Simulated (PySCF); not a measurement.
Level of theory: PBE-D3(BJ)/def2-TZVP // PBE0-D3(BJ)/def2-TZVP (PySCF). Isolated molecules, 0 K electronic values unless said otherwise. Excitations are Tamm–Dancoff values on a coarser integration grid. The basis has no diffuse functions, so Rydberg states are missing or too high.

Reference species (SMILES): `C=C=C` (neutral, multiplicity 1).

The S1 excitation (TDA) is 5.86 eV. The HOMO comes out as -6.55 eV.

Changed species: `BrC=C=C` (X = bromo; the reference has X = H).

Predict the effect on the S1 excitation (TDA) and HOMO.

the S1 excitation (TDA) decreases by 1.58 eV, to 4.28 eV; the HOMO rises by 0.44 eV, to -6.11 eV.
